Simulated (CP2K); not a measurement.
# GFN1-xTB run of BH3 (borane)

Aim: the energy change on altering one bond length of BH3 (borane) at GFN1-xTB, from 2 runs. 

The results are computed with CP2K 2026.2.

2 further runs of the same task are left out: 2 set aside as unsound or not needed.

**1. The system as given**

The species is BH3 (4 atoms), meant as a singlet with charge 0. As SMILES, `B`. The shape is that of a PBE0-D4/def2-TZVP optimisation.

Bond lengths: B1–H2 1.193 Å, B1–H3 1.193 Å, B1–H4 1.193 Å. Angles: H2–B1–H3 120.0°, H2–B1–H4 120.0°, H3–B1–H4 120.0°.

**2. The energy at GFN1-xTB**

Contents of molecule.xyz:

```xyz
4

B      0.013900    -0.015100    -0.005100
H      0.982200     0.381700     0.568800
H     -0.276200    -1.171800     0.043000
H     -0.664400     0.744900    -0.626900
```

Contents of qs.inp:

```
&global
  project qs
  run_type ENERGY
  print_level MEDIUM
&end
&force_eval
  method QS
  &dft
    ! Quickstep
    &qs
      method XTB
      eps_default 1.0E-10
      &xtb
        gfn_type 1
        check_atomic_charges F
      &end
    &end
    &poisson
      periodic NONE
      poisson_solver ANALYTIC
    &end
    &scf
      scf_guess ATOMIC
      eps_scf 1.0E-07
      max_scf 30
      &ot
        minimizer DIIS
        preconditioner FULL_ALL
      &end
      &outer_scf
        eps_scf 1.0E-07
        max_scf 10
      &end
    &end
    ! extra output
    &print
      &moments
        periodic F
        reference COM
        max_moment 1
      &end
      &mo_cubes
        nlumo 3
        nhomo -1
        write_cube F
      &end
      &hirshfeld OFF
      &end
    &end
  &end
  ! atoms, cell and kinds
  &subsys
    ! box in angstrom
    &cell
      abc 13.6 13.9 13.2
      periodic NONE
    &end
    &topology
      coord_file_name molecule.xyz
      coord_file_format XYZ
      &center_coordinates
      &end
    &end
  &end
&end
```

The run is started by

```bash
$ OMP_NUM_THREADS=1 cp2k.psmp -i qs.inp > qs.out 2>&1
```

The program printed:

```text
CP2K| version string:                                       CP2K version 2026.2
[...]
 GLOBAL| Method name                                                        CP2K
[...]
 GLOBAL| Run type                                                         ENERGY
[...]
                             - Atoms:                                          4
[...]
                             - Spherical basis functions:                     10
[...]
 Number of electrons:                                                          6
[...]
     1 OT DIIS     0.15E+00    0.0     0.03911422        -2.9400332298 -2.94E+00
[...]
     7 OT DIIS     0.15E+00    0.0     0.00000001        -2.9428231546 -3.64E-14
  *** SCF run converged in     7 steps ***
[...]
 TB_DIPOLE| Moment [Debye]          0.00002015      -0.00004937      -0.00008429
 TB_DIPOLE| Derivative [a.u.]       0.00000000       0.00000000       0.00000000
[...]
 ENERGY| Total FORCE_EVAL ( QS ) energy [hartree]             -2.942823154561209
[...]
```

Run time: 0.32 s. Hardware: 1 thread of Arm Neoverse V1, shared host.

**3. The distorted shape, same level**

Contents of molecule.xyz:

```xyz
4

B      0.158940     0.563211    -0.029148
H      1.127240     0.960011     0.544752
H     -0.276200    -1.171800     0.043000
H     -0.519360     1.323211    -0.650948
```

Contents of calc.inp:

```
&GLOBAL
  PROJECT calc
  RUN_TYPE ENERGY
  PRINT_LEVEL MEDIUM
&END GLOBAL

&FORCE_EVAL
  METHOD QUICKSTEP
  &DFT
    &QS
      METHOD XTB
      EPS_DEFAULT 1.0E-10
      &XTB
        GFN_TYPE 1
        CHECK_ATOMIC_CHARGES F
      &END XTB
    &END QS
    ! isolated system
    &POISSON
      PERIODIC NONE
      POISSON_SOLVER ANALYTIC
    &END POISSON
    &SCF
      SCF_GUESS ATOMIC
      EPS_SCF 1.0E-07
      MAX_SCF 30
      &OT
        MINIMIZER DIIS
        PRECONDITIONER FULL_ALL
      &END OT
      &OUTER_SCF
        EPS_SCF 1.0E-07
        MAX_SCF 10
      &END OUTER_SCF
    &END SCF
    &PRINT
      &MOMENTS
        PERIODIC F
        REFERENCE COM
        MAX_MOMENT 1
      &END MOMENTS
      &MO_CUBES
        NLUMO 3
        NHOMO -1
        WRITE_CUBE F
      &END MO_CUBES
      &HIRSHFELD OFF
      &END HIRSHFELD
    &END PRINT
  &END DFT
  &SUBSYS
    &CELL
      ABC 13.6 14.5 13.2
      PERIODIC NONE
    &END CELL
    &TOPOLOGY
      COORD_FILE_NAME molecule.xyz
      COORD_FILE_FORMAT XYZ
      &CENTER_COORDINATES
      &END CENTER_COORDINATES
    &END TOPOLOGY
  &END SUBSYS
&END FORCE_EVAL
```

The run is started by

```bash
$ OMP_NUM_THREADS=1 cp2k.psmp calc.inp > calc.out
```

The program printed:

```text
CP2K| version string:                                       CP2K version 2026.2
[...]
 GLOBAL| Method name                                                        CP2K
[...]
 GLOBAL| Run type                                                         ENERGY
[...]
                             - Atoms:                                          4
[...]
                             - Spherical basis functions:                     10
[...]
 Number of electrons:                                                          6
[...]
     1 OT DIIS     0.15E+00    0.0     0.12836904        -2.8604909215 -2.86E+00
[...]
    10 OT DIIS     0.15E+00    0.0     0.00000007        -2.8772457411 -9.16E-12
  *** SCF run converged in    10 steps ***
[...]
 TB_DIPOLE| Moment [Debye]          0.15677576       0.62500687      -0.02606151
 TB_DIPOLE| Derivative [a.u.]       0.00000000       0.00000000       0.00000000
[...]
 ENERGY| Total FORCE_EVAL ( QS ) energy [hartree]             -2.877245741102046
[...]
```

It took 0.34 s on 1 thread of Arm Neoverse V1, shared host.

**4. What came out**

At GFN1-xTB:

| quantity | value |
| --- | --- |
| first shape: total energy | -2.94282 Eh |
| first shape: dipole moment (from atomic charges alone) | 0.00 D |
| first shape: HOMO energy | -12.76 eV |
| first shape: dispersion energy | -0.84 kJ/mol |
| distorted shape: total energy | -2.87725 Eh |
| distorted shape: dipole moment (from atomic charges alone) | 0.64 D |
| distorted shape: HOMO energy | -11.89 eV |
| distorted shape: dispersion energy | -1.20 kJ/mol |
| energy change with the B1–H3 bond stretched from 1.193 to 1.790 Å | 1.784 eV |

What this shows: One bond (distorted shape) is far stretched, which a spin-restricted single reference describes badly. With the B1–H3 bond stretched from 1.193 to 1.790 Å the energy rises by 1.78 eV (41 kcal/mol). The first shape isn't relaxed at this level, so the change isn't measured from a minimum. A restricted reference can't describe the breaking bond well at this length. The dipole (distorted shape) comes from point charges on the atoms alone, without atomic dipoles, so it is partial.
